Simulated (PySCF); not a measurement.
**One shape, several levels: BH3O (BH2(OH))**

Wanted: a comparison of 6 runs (B2PLYP/STO-3G, M06-2X/STO-3G, UPBE0/STO-3G, wB97X-V/STO-3G, UMP2/STO-3G, NEVPT2(2,2)/STO-3G) of BH3O (BH2(OH)). Input form: a Python script.

Program for the calculation: PySCF 2.14.0.

9 further runs of the same task are left out: 5 that didn't finish, 4 set aside as unsound or not needed.

**1. The structure to begin with**

BH3O has 5 atoms, charge 0, and is taken as a singlet. As SMILES, `[H]B([H])O`. One bond was lengthened or shortened from a relaxed shape.

Bond lengths: B1–O4 1.590 Å, B1–H2 1.172 Å, B1–H3 1.182 Å, O4–H5 0.958 Å. Angles: B1–O4–H5 117.9°, H2–B1–O4 115.8°, H3–B1–O4 122.8°, H2–B1–H3 121.4°.

**2. A single-point energy at B2PLYP/STO-3G (run 1)**

input.py

```python
from pyscf import gto, dft, mp

system = gto.M(
    atom='''
B      0.357035     0.546678    -0.165089
H      1.489615     0.634238    -0.452199
H     -0.346845     1.495558    -0.137289
O     -0.159420    -0.918700     0.174490
H     -1.082200    -1.025180     0.410320
''',
    basis='sto-3g',
    verbose=3,
    max_memory=1860,
    spin=0,
    charge=0,
)

mf = dft.RKS(system, xc='0.53*HF + 0.47*B88, 0.73*LYP')
mf.grids.level = 5
mf.conv_tol = 1e-10
mf.kernel()
if not mf.converged:
    mf = mf.newton().run(mf.mo_coeff, mf.mo_occ)

pt = mp.MP2(mf, frozen=2).run()
e_tot = mf.e_tot + 0.27 * pt.e_corr
print('PT2 part  %.8f' % (0.27 * pt.e_corr))
print('Final energy', e_tot)
```

Launch:

```console
$ OMP_NUM_THREADS=1 python input.py
```

What it wrote:

```text
converged SCF energy = -100.305686211199
E(RMP2) = -100.428601015699  E_corr = -0.122914804500112
E(SCS-RMP2) = -100.436240532882  E_corr = -0.130554321683406
PT2 part  -0.03318700
Final energy -100.33887320841374
```

Run time: 3.6 s. Hardware: 1 thread of Intel Xeon Platinum 8259CL at 2.50GHz (Skylake/Cascade Lake), shared host; peak memory 0.17 GiB.

**3. The energy at M06-2X/STO-3G (run 2)**

calc.py

```python
from pyscf import gto, dft

system = gto.M(
    atom='''
B    0.357035   0.546678  -0.165089
H    1.489615   0.634238  -0.452199
H   -0.346845   1.495558  -0.137289
O   -0.159420  -0.918700   0.174490
H   -1.082200  -1.025180   0.410320
''',
    basis='sto-3g',
    spin=0,
    max_memory=1860,
    verbose=3,
)

myscf = dft.RKS(system)
myscf.xc = 'm06-2x'
myscf.conv_tol = 1e-10
myscf.grids.level = 5
myscf.kernel()
if not myscf.converged:
    myscf = myscf.newton().run(myscf.mo_coeff, myscf.mo_occ)

e_tot = myscf.e_tot
print('Final energy', e_tot)
```

Launch:

```console
$ OMP_NUM_THREADS=1 python calc.py
```

What it wrote:

```text
converged SCF energy = -100.484825270102
Final energy -100.48482527010182
```

Run time: 4.5 s. Hardware: 1 thread of Intel Xeon Platinum 8259CL at 2.50GHz (Skylake/Cascade Lake), shared host; peak memory 0.18 GiB.

**4. A single-point energy at UPBE0/STO-3G (run 3)**

start.xyz

```xyz
5

B      0.357035     0.546678    -0.165089
H      1.489615     0.634238    -0.452199
H     -0.346845     1.495558    -0.137289
O     -0.159420    -0.918700     0.174490
H     -1.082200    -1.025180     0.410320
```

calc.py

```python
from pyscf import gto, dft

molecule = gto.M(
    atom='start.xyz',
    verbose=3,
    basis='sto-3g',
    charge=0,
    max_memory=1860,
)

mf = dft.UKS(molecule)
mf.xc = 'pbe0'
mf.conv_tol = 1e-10
mf.grids.level = 5
mf.kernel()
if not mf.converged:
    mf = mf.newton().run(mf.mo_coeff, mf.mo_occ)
for _ in range(3):
    mo, _, stable, _ = mf.stability(return_status=True)
    if stable:
        break
    mf.kernel(mf.make_rdm1(mo, mf.mo_occ))

e_final = mf.e_tot
print(f'total energy: {e_final:.8f} hartree')
```

Launch:

```console
$ OMP_NUM_THREADS=1 python calc.py
```

What it wrote:

```text
converged SCF energy = -100.382047351869  <S^2> = 8.3666407e-13  2S+1 = 1
<class 'pyscf.dft.uks.UKS'> wavefunction is stable in the internal stability analysis
total energy: -100.38204735 hartree
```

Run time: 10 s. Hardware: 1 thread of Intel Xeon Platinum 8259CL at 2.50GHz (Skylake/Cascade Lake), shared host; peak memory 0.35 GiB.

Runs 4 to 5 aren't shown in full; the table further down has their settings and results.

**5. The energy at NEVPT2(2,2)/STO-3G (run 6)**

start.xyz, as its differences from that of step 4:

```diff
@@ -1,3 +1,3 @@
 5
-
+BH3O
 B      0.357035     0.546678    -0.165089
```

job.py

```python
import numpy
from pyscf import gto, scf, mp, mcscf, mrpt

system = gto.M(
    atom='start.xyz',
    verbose=3,
    spin=0,
    charge=0,
    basis='sto-3g',
    max_memory=1860,
)

hf = system.RHF()
hf.conv_tol = 1e-10
hf.kernel()
if not hf.converged:
    hf = hf.newton().run(hf.mo_coeff, hf.mo_occ)

pt = mp.MP2(scf.addons.convert_to_uhf(hf)).run()
noons, natorbs = mcscf.addons.make_natural_orbitals(pt)
print('natural occupations', numpy.round(noons[:40], 4))
cas = mcscf.CASSCF(hf, 2, 2)
cas.fix_spin_(ss=0.0)
cas.natorb = True
cas.kernel(natorbs)
e_pt2 = mrpt.NEVPT(cas).kernel()
etot = cas.e_tot + e_pt2
print(f'total energy: {etot:.8f} hartree')
```

Launch:

```console
$ OMP_NUM_THREADS=1 python job.py
```

What it wrote:

```text
converged SCF energy = -99.933472085694
E(UMP2) = -100.017943341532  E_corr = -0.0844712558379392
E(SCS-UMP2) = -100.024654046677  E_corr = -0.0911819609832338
natural occupations [2.     1.9999 1.9981 1.9902 1.9898 1.9861 1.9831 1.9757 0.0252 0.0187
 0.0152 0.0091 0.0087]
CASSCF energy = -99.9530939950561
CASCI E = -99.9530939950561  E(CI) = -1.78243387105491  S^2 = 0.0000000
Sr    (-1)',   E = -0.00000000000878
Si    (+1)',   E = -0.00000000001283
Sijrs (0)  ,   E = -0.04179805984384
Sijr  (+1) ,   E = -0.00273649455123
Srsi  (-1) ,   E = -0.00165620177906
Srs   (-2) ,   E = -0.00030747153375
Sij   (+2) ,   E = -0.00092288970255
Sir   (0)' ,   E = -0.02077595663753
Nevpt2 Energy = -0.068197074069564
total energy: -100.02129107 hartree
```

It took 1.4 s on 1 thread of Intel Xeon Platinum 8259CL at 2.50GHz (Skylake/Cascade Lake), shared host; peak memory 0.12 GiB.

**6. All runs side by side**

| run | level | frozen core orbitals | follow instability | energy (Eh) | dipole moment (D) of the reference | HOMO energy (eV) | LUMO energy (eV) | wall time |
| --- | --- | --- | --- | --- | --- | --- | --- | --- |
| 1 | B2PLYP/STO-3G | 2 | – | -100.338873 | 1.34 | -7.42 | 3.91 | 3.6 s |
| 2 | M06-2X/STO-3G | – | – | -100.484825 | 1.39 | -7.56 | 3.33 | 4.5 s |
| 3 | UPBE0/STO-3G | – | yes | -100.382047 | 1.45 | -5.95 | 2.17 | 10 s |
| 4 | wB97X-V/STO-3G | – | – | -100.467488 | 1.41 | -8.38 | 4.80 | 25 s |
| 5 | UMP2/STO-3G | 2 | yes | -100.017338 | 1.33 | -10.27 | 6.98 | 1.1 s |
| 6 | NEVPT2(2,2)/STO-3G | – | – | -100.021291 | 1.33 | -10.27 | 6.98 | 1.4 s |

**7. Summary of results**

| quantity | value |
| --- | --- |
| run 6: total energy | -100.02129 Eh |
| run 6: dipole moment (Hartree–Fock density) | 1.33 D |
| run 6: HOMO energy (Hartree–Fock orbitals) | -10.27 eV |
| run 6: LUMO energy (Hartree–Fock orbitals) | 6.98 eV |
| run 6: HOMO–LUMO gap (Hartree–Fock orbitals) | 17.25 eV |

In words: Over runs 1, 2, 3, 4 the dipole moment (its size) runs from 1.34 D (B2PLYP/STO-3G) to 1.45 D (UPBE0/STO-3G). A double hybrid's value is that of its SCF part. Over runs 1, 2, 3, 4 the HOMO–LUMO gap runs from 8.13 eV (UPBE0/STO-3G) to 13.18 eV (wB97X-V/STO-3G). Totals of different functionals can't be ranked against each other. In runs 1, 2, 3, 4, 5, 6 the basis is minimal, so the values are rough. All runs together took 46 s, the longest 25 s.
